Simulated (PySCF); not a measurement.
Open-shell species derived from `O=C1CCOC1`. All by UKS B3LYP (IGLO-III on C O, pcH-1 on H) in PySCF, non-relativistic with spin–orbit coupling as a perturbation, on PBE0-D3(BJ)/def2-SVP geometries; isolated species, one conformer each; SCF stability not tested. Couplings are magnitudes for isotopes of over 50 % abundance, averaged over nuclei equivalent by connectivity (but not across a short bond from an atom whose three angles sum to over 350°); populations are Mulliken's.

| species | change | ⟨S²⟩ | g1 | g2 | g3 | largest spin population on | largest couplings |
| --- | --- | --- | --- | --- | --- | --- | --- |
| O=C1[CH]OCC1 | H removed from sp3 C | 0.758 | 2.0021 | 2.0057 | 2.0073 | carbon bonded to C, O and H (0.60) | 1 × 1H 43 MHz, 2 × 1H 16 MHz, 2 × 1H 13 MHz |
| O=C1[CH]COC1 | H removed from sp3 C | 0.762 | 2.0021 | 2.0041 | 2.0084 | carbon bonded to 2 C and H (0.80) | 2 × 1H 128 MHz, 1 × 1H 50 MHz, 2 × 1H 11 MHz |

Question: Predict the same entries for `C1O[CH]CC1=O` [radical] (H removed from sp3 C).

Answer: ⟨S²⟩: 0.754; g1: 2.0021; g2: 2.0034; g3: 2.0043; largest spin population on: carbon bonded to C, O and H (0.93); largest couplings: 2 × 1H 98 MHz, 1 × 1H 38 MHz, 2 × 1H 7 MHz. The Mulliken spin populations are largest on C4 (+0.93), O5 (+0.10) and C3 (-0.09). No atom but C4 exceeds +0.15. The positive populations add up to 1.15 and the negative ones to -0.15, together 2S = 1. The angles at C4 add up to 353.0°, so it is slightly pyramidal. (Numbering: [O:1]=[C:2]1[CH2:3][CH:4][O:5][CH2:6]1 (hydrogens: H7, H8 on C3; H9 on C4; H10, H11 on C6).)

Question: How many first-order lines does each doublet give under fast tumbling, over what width, and where is its centre at 9.5 GHz?

Answer: 
```
     species  lines  width (mT)  centre (mT)
O=C1C[CH]OC1     18         8.8       338.82
O=C1[CH]OCC1     18         3.6       338.53
O=C1[CH]COC1     18        11.7       338.55
```

Splittings under 0.05 mT aren't counted.

Means can hide wide spreads in the frozen geometry: O=C1C[CH]OC1, 2 × 1H from 78 to 118 MHz (mean 98).

Run times: 3 timed runs behind this (inputs of 11 atoms) needed 28 to 38 s of wall time each, on one thread (processor not recorded).
